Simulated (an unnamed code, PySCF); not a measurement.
System: C5H3O2 (charge 0, doublet). It need not be the lowest isomer of its formula. 
Coordinates optimised at B3LYP-D3(BJ)/def2-TZVP (unnamed code):
SMILES: O=Cc1c[c]co1
```xyz
10

C     -1.9384     0.2540     0.2633
C     -1.6611    -1.0704     0.3009
O     -0.3229    -1.2299     0.1182
C      0.2194     0.0235    -0.0329
C     -0.7570     0.9840     0.0511
C      1.6554     0.0902    -0.2428
O      2.2712     1.1210    -0.3914
H     -2.2438    -1.9629     0.4367
H     -0.6061     2.0460    -0.0326
H      2.1533    -0.8991    -0.2565
```
Charge 0, spin multiplicity 2.
Markedly spin-contaminated UHF reference, which strains HF, MP2 and, less, CCSD(T): O=Cc1c[c]co1. High T1 diagnostic, so coupled cluster is less sure: O=Cc1c[c]co1.

Quantity: enthalpy of formation at 298 K (from the atomisation energy, B3LYP-D3(BJ)/def2-TZVP harmonic zero-point and thermal terms from the unnamed code, and the atoms' enthalpies of formation in the G2/97 table; no spin-orbit terms, and no core term in the frozen-core levels), in eV. Correlated levels leave the core frozen unless marked. UHF or UKS for open shells. Spin-orbit coupling is left out. No relativistic terms. The coupled-cluster limit lacks core correlation, which all-electron functionals hold. Basis-set limits of correlation are two-point, X^-3; Hartree-Fock from the larger set. [CCSD(T)-MP2]/basis is that difference in the basis named.

```csv
level,program,enthalpy of formation at 298 K (eV),minus last row
HF-D3(BJ)/def2-TZVPD,PySCF + dftd3,14.68,13.03
B97M-V/def2-TZVPD,unnamed code,1.08,-0.57
PBE0-D3(BJ)/def2-TZVP,unnamed code + dftd3,0.36,-1.29
BHLYP-D4/def2-TZVPD,unnamed code + dftd4,3.83,2.18
HSE06/def2-TZVPD,unnamed code,0.48,-1.17
RI-MP2/cc-pVTZ,unnamed code,1.99,0.34
"RI-MP2/CBS(cc-pVTZ,cc-pVQZ)",unnamed code,0.58,-1.07
CCSD(T)/6-31G*,unnamed code,5.10,3.45
"RI-MP2/CBS(cc-pVTZ,cc-pVQZ)+[CCSD(T)-MP2]/cc-pVDZ",unnamed code,1.60,-0.05
"RI-MP2/CBS(cc-pVTZ,cc-pVQZ)+[CCSD(T)-MP2]/cc-pVTZ",unnamed code,1.65,0.00
```
